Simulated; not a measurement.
Species: CHO₂, charge 0, doublet. CHO2 (SMILES [O]C=O, doublet).
B3LYP-D3(BJ)/def2-TZVP minimum from the program:
```
C
O 1 1.2209
O 1 1.2209 2 144.74
H 1 1.1636 2 107.63 3 180.00
```
Charge 0, spin multiplicity 2.

Atomisation energy term by term, kcal/mol (programs: the program). Radicals and triplets start from unrestricted determinants; spin-orbit coupling is neglected. Cores are frozen in correlated methods. No relativity. CBS(X,Y): correlation extrapolated as X^-3, Hartree-Fock from the larger set. A bracket is a step between two methods taken in the basis named. For partners of very few electrons the exact lower level stands in for a higher one. The UHF reference of CHO2 ([O]C=O, doublet) is spin-contaminated (<S^2> up to 0.04 over the pure value in the sets run). The determinant of CHO2 ([O]C=O, doublet) is a saddle point of the SCF energy; a lower one exists, which strains HF and MP2.

```
term                                                basis  kcal/mol
-----------------------  --------------------------------  --------
Hartree-Fock                                      cc-pVQZ    214.61
CCSD correlation                     CBS(cc-pVTZ,cc-pVQZ)    146.86
(T)                                  CBS(cc-pVTZ,cc-pVQZ)     16.60
CCSDT(Q) - CCSD(T)                                cc-pVTZ      1.51
minus zero-point energy  B3LYP-D3(BJ)/def2-TZVP, harmonic     -9.88
sum: D0                                                       369.7
```

The step beyond CCSD(T) by other levels: CCSDT(Q) in cc-pVDZ 2.15 kcal/mol.
